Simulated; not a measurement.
Geometry optimisation, UKS PBE-D4/def2-mTZVP.

input.yaml

```yaml
crystal:
  periodic: [false, false, false]
  atoms:
    - { symbol: C, position_ang: [-0.69279, -0.25555, -1.24205] }
    - { symbol: C, position_ang: [0.36561, 0.35533, -0.59201] }
    - { symbol: C, position_ang: [-0.07765, -0.17085, 0.67434] }
    - { symbol: "N", position_ang: [-1.12293, -0.81875, 0.32221] }
    - { symbol: H, position_ang: [0.77232, 0.33864, 1.1283] }
    - { symbol: H, position_ang: [0.31524, -0.09332, 1.71979] }
total_charge: -1
magnetization:
  spin_polarized: true
basis:
  gaussian: { orbitals: def2-mTZVP }
hamiltonian:
  xc: pbe
  dispersion: d4
relax:
  f_tol: 0.02
  max_steps: 50
output:
  orbitals: {}
```

Run as:

```bash
$ dft run input.yaml --threads 2 --pin off --max-ram 3072MiB --backend cpu --events-out ev --progress --plain --runs-dir out
```

Q: Where does it end, and by what steps?

A: The run converged. The force dipped under the threshold on the way, but the program's further checks kept it going. Limits of this set-up: an anion without diffuse functions, the dipole of an ion depends on the origin. After 48 steps the energy has fallen by 9.601 eV; H6 moved furthest, 2.10 Å. Parted: C1–N4, C3–H5, C3–H6.

| step | energy less start (eV) | largest force component (eV/Å) | accepted |
| --- | --- | --- | --- |
| 0 | 0.0000 | 6.072 | yes |
| 2 | -3.0340 | 3.408 | yes |
| 4 | -5.9264 | 4.094 | yes |
| 6 | -8.0641 | 2.129 | yes |
| 8 | -8.7780 | 1.682 | yes |
| 10 | -9.3817 | 1.658 | yes |
| 12 | -9.5087 | 0.528 | yes |
| 14 | -9.5405 | 0.930 | no |
| 16 | -9.5743 | 0.158 | yes |
| 18 | -9.5785 | 0.144 | yes |
| 20 | -9.5843 | 0.180 | yes |
| 22 | -9.5867 | 0.032 | yes |
| 24 | -9.5911 | 0.195 | yes |
| 26 | -9.5948 | 0.148 | yes |
| 28 | -9.5965 | 0.045 | yes |
| 30 | -9.5969 | 0.013 | yes |
| 32 | -9.5979 | 0.232 | yes |
| 34 | -9.5991 | 0.017 | yes |
| 36 | -9.5998 | 0.076 | yes |
| 38 | -9.6003 | 0.128 | yes |
| 40 | -9.6007 | 0.034 | yes |
| 42 | -9.6009 | 0.078 | yes |
| 44 | -9.6010 | 0.071 | yes |
| 46 | -9.6012 | 0.013 | yes |
| 48 | -9.6012 | 0.017 | yes |

```xyz
6
Properties=species:S:1:pos:R:3
C -1.128 -0.190 -2.998
C -0.774 -0.176 -1.787
C -0.392 -0.161 -0.484
N -0.060 -0.149 0.654
H 0.823 -0.005 2.959
H 1.091 0.037 3.666
```

Whether the end is a true minimum wasn't checked by a vibrational analysis.

Time of the run: 65 s on 2 threads of Arm Neoverse V2, on a shared host, peak memory 0.17 GiB.
